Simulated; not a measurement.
Stretching the P1–H2 bond in PH (multiplicity 3 held). Energies count from the point at 1.429 Å.


R- and RO- levels are restricted; in cc, def2 and unpolarised 6-31G sets they are followed outwards from rest. Unrestricted levels (U-) break spin symmetry where that is lower. Active spaces are followed from rest. Curves can end on different states.

Correlated levels freeze the cores.

The values were computed with Gaussian orbitals. Values without a source in brackets are computed.

Energies in kcal/mol.

```json
[
 {"R (Å)": "1.143", "U-B3LYP/cc-pV(T+d)Z": "30.3", "RO-MP2/cc-pV(T+d)Z": "29.5", "RO-SCS-MP2/cc-pV(T+d)Z": "29.7", "U-CCSD/cc-pV(T+d)Z": "30.2", "U-CCSD(T)/cc-pV(T+d)Z": "30.4", "FIC-MRCISD+Q on CASSCF(6,5)/cc-pV(T+d)Z": "30.9"},
 {"R (Å)": "1.286", "U-B3LYP/cc-pV(T+d)Z": "5.8", "RO-MP2/cc-pV(T+d)Z": "5.2", "RO-SCS-MP2/cc-pV(T+d)Z": "5.3", "U-CCSD/cc-pV(T+d)Z": "5.6", "U-CCSD(T)/cc-pV(T+d)Z": "5.7", "FIC-MRCISD+Q on CASSCF(6,5)/cc-pV(T+d)Z": "6.2"},
 {"R (Å)": "1.429", "U-B3LYP/cc-pV(T+d)Z": "0.0", "RO-MP2/cc-pV(T+d)Z": "0.0", "RO-SCS-MP2/cc-pV(T+d)Z": "0.0", "U-CCSD/cc-pV(T+d)Z": "0.0", "U-CCSD(T)/cc-pV(T+d)Z": "0.0", "FIC-MRCISD+Q on CASSCF(6,5)/cc-pV(T+d)Z": "0.0"},
 {"R (Å)": "1.571", "U-B3LYP/cc-pV(T+d)Z": "3.7", "RO-MP2/cc-pV(T+d)Z": "4.7", "RO-SCS-MP2/cc-pV(T+d)Z": "4.5", "U-CCSD/cc-pV(T+d)Z": "4.0", "U-CCSD(T)/cc-pV(T+d)Z": "3.9", "FIC-MRCISD+Q on CASSCF(6,5)/cc-pV(T+d)Z": "3.8"},
 {"R (Å)": "1.714", "U-B3LYP/cc-pV(T+d)Z": "12.1", "RO-MP2/cc-pV(T+d)Z": "14.1", "RO-SCS-MP2/cc-pV(T+d)Z": "13.7", "U-CCSD/cc-pV(T+d)Z": "12.6", "U-CCSD(T)/cc-pV(T+d)Z": "12.2", "FIC-MRCISD+Q on CASSCF(6,5)/cc-pV(T+d)Z": "12.1"},
 {"R (Å)": "1.929", "U-B3LYP/cc-pV(T+d)Z": "27.7", "RO-MP2/cc-pV(T+d)Z": "31.6", "RO-SCS-MP2/cc-pV(T+d)Z": "30.8", "U-CCSD/cc-pV(T+d)Z": "28.2", "U-CCSD(T)/cc-pV(T+d)Z": "27.4", "FIC-MRCISD+Q on CASSCF(6,5)/cc-pV(T+d)Z": "27.1"},
 {"R (Å)": "2.143", "U-B3LYP/cc-pV(T+d)Z": "43.4", "RO-MP2/cc-pV(T+d)Z": "49.4", "RO-SCS-MP2/cc-pV(T+d)Z": "48.1", "U-CCSD/cc-pV(T+d)Z": "43.4", "U-CCSD(T)/cc-pV(T+d)Z": "42.1", "FIC-MRCISD+Q on CASSCF(6,5)/cc-pV(T+d)Z": "41.1"},
 {"R (Å)": "2.500", "U-B3LYP/cc-pV(T+d)Z": "62.2", "RO-MP2/cc-pV(T+d)Z": "75.1", "RO-SCS-MP2/cc-pV(T+d)Z": "73.0", "U-CCSD/cc-pV(T+d)Z": "60.6", "U-CCSD(T)/cc-pV(T+d)Z": "59.8", "FIC-MRCISD+Q on CASSCF(6,5)/cc-pV(T+d)Z": "57.8"},
 {"R (Å)": "2.857", "U-B3LYP/cc-pV(T+d)Z": "70.9", "RO-MP2/cc-pV(T+d)Z": "94.3", "RO-SCS-MP2/cc-pV(T+d)Z": "91.1", "U-CCSD/cc-pV(T+d)Z": "67.2", "U-CCSD(T)/cc-pV(T+d)Z": "67.3", "FIC-MRCISD+Q on CASSCF(6,5)/cc-pV(T+d)Z": "65.8"},
 {"R (Å)": "3.286", "U-B3LYP/cc-pV(T+d)Z": "74.8", "RO-MP2/cc-pV(T+d)Z": "108.8", "RO-SCS-MP2/cc-pV(T+d)Z": "104.0", "U-CCSD/cc-pV(T+d)Z": "69.3", "U-CCSD(T)/cc-pV(T+d)Z": "69.6", "FIC-MRCISD+Q on CASSCF(6,5)/cc-pV(T+d)Z": "69.0"},
 {"R (Å)": "3.857", "U-B3LYP/cc-pV(T+d)Z": "76.5", "RO-MP2/cc-pV(T+d)Z": "115.8", "RO-SCS-MP2/cc-pV(T+d)Z": "108.4", "U-CCSD/cc-pV(T+d)Z": "69.9", "U-CCSD(T)/cc-pV(T+d)Z": "70.3", "FIC-MRCISD+Q on CASSCF(6,5)/cc-pV(T+d)Z": "70.1"},
 {"R (Å)": "4.571", "U-B3LYP/cc-pV(T+d)Z": "76.9", "RO-MP2/cc-pV(T+d)Z": "110.3", "RO-SCS-MP2/cc-pV(T+d)Z": "98.7", "U-CCSD/cc-pV(T+d)Z": "70.0", "U-CCSD(T)/cc-pV(T+d)Z": "70.4", "FIC-MRCISD+Q on CASSCF(6,5)/cc-pV(T+d)Z": "70.3"},
 {"R (Å)": "5.714", "U-B3LYP/cc-pV(T+d)Z": "77.0", "RO-MP2/cc-pV(T+d)Z": "85.2", "RO-SCS-MP2/cc-pV(T+d)Z": "66.0", "U-CCSD/cc-pV(T+d)Z": "70.1", "U-CCSD(T)/cc-pV(T+d)Z": "70.5", "FIC-MRCISD+Q on CASSCF(6,5)/cc-pV(T+d)Z": "70.4"}
]
```

Doubts at one or more of the structures used: a spin-contaminated determinant (U-B3LYP/cc-pV(T+d)Z, U-CCSD/cc-pV(T+d)Z, U-CCSD(T)/cc-pV(T+d)Z); a restricted determinant that unrestricted orbitals would lower (RO-MP2/cc-pV(T+d)Z, RO-SCS-MP2/cc-pV(T+d)Z); T1 above 0.05 (U-CCSD/cc-pV(T+d)Z, U-CCSD(T)/cc-pV(T+d)Z); the program's own flag: large difference (U-CCSD/cc-pV(T+d)Z, U-CCSD(T)/cc-pV(T+d)Z).
